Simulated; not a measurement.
A set of related cells and their volume per atom.

Cell A: ScOF (Pbcm), 12 atoms in the cell; this is a structure built by hand that this text hasn't matched to a measured one, k-point mesh 8×8×6 on the run's own vectors.
```yaml
crystal:
  lattice:
    - [0.00000, 5.02421, 0.00000]
    - [0.00000, 0.00000, 5.34431]
    - [5.25469, 0.00000, 0.00000]
  atoms:
    - { symbol: Sc, position: [0.31270, 0.28764, 0.01899] }
    - { symbol: Sc, position: [0.68730, 0.78764, 0.98101] }
    - { symbol: Sc, position: [0.31270, 0.78764, 0.48101] }
    - { symbol: Sc, position: [0.68730, 0.28764, 0.51899] }
    - { symbol: F, position: [0.06026, 0.28771, 0.35368] }
    - { symbol: F, position: [0.93974, 0.78771, 0.64632] }
    - { symbol: F, position: [0.06026, 0.78771, 0.14632] }
    - { symbol: F, position: [0.93974, 0.28771, 0.85368] }
    - { symbol: O, position: [0.46650, 0.53764, 0.75000] }
    - { symbol: O, position: [0.53350, 0.03764, 0.25000] }
    - { symbol: O, position: [0.46650, 0.03764, 0.75000] }
    - { symbol: O, position: [0.53350, 0.53764, 0.25000] }
```

Cell B: ScOF (P2₁), 12 atoms in the cell; this is a structure built by hand that this text hasn't matched to a measured one, k-point mesh 8×8×6 on the run's own vectors.
```
CELL_PARAMETERS angstrom
      5.07974     0.00000    -0.16041
      0.00000     5.11754     0.00000
     -0.16729     0.00000     5.27265
ATOMIC_POSITIONS crystal
  Sc 0.25684 0.22059 0.01474
  Sc 0.74316 0.72059 0.98526
  Sc 0.28099 0.74631 0.44555
  Sc 0.71901 0.24631 0.55445
  F  0.06000 0.38117 0.37176
  F  0.94000 0.88117 0.62824
  O  0.07187 0.89059 0.14153
  O  0.92813 0.39059 0.85847
  F  0.44061 0.49341 0.74030
  F  0.55939 0.99341 0.25970
  O  0.47173 0.99393 0.75110
  O  0.52827 0.49393 0.24890
```

Cell C: ScOF (Pca2₁), 12 atoms in the cell; this is a structure built by hand that this text hasn't matched to a measured one, k-point mesh 8×8×6 on the run's own vectors.
```yaml
crystal:
  lattice:
    - [0.00000, 4.93127, 0.00000]
    - [0.00000, 0.00000, 5.31572]
    - [5.83145, 0.00000, 0.00000]
  atoms:
    - { symbol: Sc, position: [0.21069, 0.20466, 0.08249] }
    - { symbol: Sc, position: [0.78931, 0.70466, 0.91751] }
    - { symbol: Sc, position: [0.21069, 0.70466, 0.41751] }
    - { symbol: Sc, position: [0.78931, 0.20466, 0.58249] }
    - { symbol: O, position: [0.02956, 0.37404, 0.35656] }
    - { symbol: O, position: [0.97044, 0.87404, 0.64344] }
    - { symbol: O, position: [0.02956, 0.87404, 0.14344] }
    - { symbol: O, position: [0.97044, 0.37404, 0.85656] }
    - { symbol: F, position: [0.52015, 0.53431, 0.62969] }
    - { symbol: F, position: [0.47985, 0.03431, 0.37031] }
    - { symbol: F, position: [0.52015, 0.03431, 0.87031] }
    - { symbol: F, position: [0.47985, 0.53431, 0.12969] }
```

Plane-wave PAW calculations with the program, its PAW set soft_1. Each column's cells are at rest at that level. The structures are the rest points that the relaxations reached, not proven lowest. The meshes named are those of the closing points.

Values (Å³):

| system | PBE | r2SCAN (own geometry) |
|---|---|---|
| A | 11.76 | 11.42 |
| B | 11.41 | 11.11 |
| C | 12.74 | 12.41 |

With PBE the value is lowest for B and highest for C. With r2SCAN (own geometry) the value is lowest for B and highest for C.
